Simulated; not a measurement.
The input, for the program:

```yaml
crystal:
  periodic: [false, false, false]
  atoms:
    - {symbol: C, position_ang: [0.000000, 0.000000, -0.034928]}
    - {symbol: C, position_ang: [0.000000, 0.000000, -1.235144]}
    - {symbol: H, position_ang: [0.000000, 0.000000, 1.270072]}
basis:
  gaussian: {orbitals: 6-31G}
magnetization: {spin_polarized: true, initial_magnetization: 1}
correlation: {method: ccsdt_q, electrons: all}
```

```sh
$ dft run in.yaml --threads 1 --pin off --events-out ev --progress --plain --max-ram 2393MiB
```

Output:

```
446 factors; integrals over basis functions are off by at most 1.1e-7 eV
mean field evaluation 1: about -2068.5753 eV, gradient 1.0e1 eV
mean field evaluation 2: about -2068.5856 eV, gradient 1.0e1 eV
mean field evaluation 4: about -2070.1285 eV, gradient 2.5e0 eV
mean field evaluation 8: about -2070.5780 eV, gradient 8.4e-1 eV
mean field evaluation 16: about -2070.6358 eV, gradient 1.5e-6 eV
mean field evaluation 32: about -2069.6946 eV, gradient 3.2e-2 eV
mean field evaluation 64: about -2069.6946 eV, gradient 1.4e-4 eV
mean field evaluation 96: about -2060.1758 eV, gradient 2.3e-1 eV
mean field evaluation 128: about -2069.6945 eV, gradient 5.6e-2 eV
mean field evaluation 160: about -2061.8618 eV, gradient 1.9e1 eV
mean field evaluation 192: about -2069.6946 eV, gradient 1.8e-2 eV
mean field -2070.63579217 eV, -76.0944618348 hartree, gradient 1.5e-6 eV, S^2 1.241951; 6 other end points of the search recorded, 0 dependent functions left out
determinant -2070.63579217 eV, -76.0944618348 hartree, with singles and doubles -2075.39868541 eV, -76.2694949329 hartree
determinant -2069.69459631 eV, -76.0598735250 hartree, with singles and doubles -2074.09839325 eV, -76.2217100774 hartree
reference -2070.63579217 eV, -76.0944618348 hartree; 7, 6 occupied and 13, 14 virtual orbitals, 446 factors
second order -3.64429100 eV of doubles, -0.00000000 eV of singles
cycle   1  -3.93621039 eV  change   -2.9e-1 eV  update   1.0e-1
cycle   2  -4.45597667 eV  change   -5.2e-1 eV  update   6.1e-2
cycle   3  -4.86584297 eV  change   -4.1e-1 eV  update   4.4e-2
cycle   4  -4.90842742 eV  change   -4.3e-2 eV  update   2.1e-2
cycle   5  -4.92971263 eV  change   -2.1e-2 eV  update   9.3e-3
cycle   6  -4.95031749 eV  change   -2.1e-2 eV  update   6.3e-3
cycle   7  -4.95566348 eV  change   -5.3e-3 eV  update   3.4e-3
cycle   8  -4.95991154 eV  change   -4.2e-3 eV  update   1.6e-3
cycle   9  -4.96315160 eV  change   -3.2e-3 eV  update   5.4e-4
cycle  10  -4.96307336 eV  change    7.8e-5 eV  update   2.5e-4
cycle  11  -4.96336374 eV  change   -2.9e-4 eV  update   1.1e-4
cycle  12  -4.96335707 eV  change    6.7e-6 eV  update   4.0e-5
cycle  13  -4.96337591 eV  change   -1.9e-5 eV  update   2.0e-5
cycle  14  -4.96340924 eV  change   -3.3e-5 eV  update   1.2e-5
cycle  15  -4.96342766 eV  change   -1.8e-5 eV  update   5.7e-6
cycle  16  -4.96343554 eV  change   -7.9e-6 eV  update   2.9e-6
cycle  17  -4.96343723 eV  change   -1.7e-6 eV  update   1.2e-6
cycle  18  -4.96343628 eV  change    9.5e-7 eV  update   4.9e-7
cycle  19  -4.96343629 eV  change   -9.4e-9 eV  update   2.5e-7
perturbative correction -0.02394857 eV, -0.0008800936 hartree
Total energy: -2075.62317702 eV, -76.2777448476 hartree
```

Ran on 1 thread of Intel Xeon Platinum 8488C, shared host: 4.9 s wall, 0.17 GiB peak host memory.
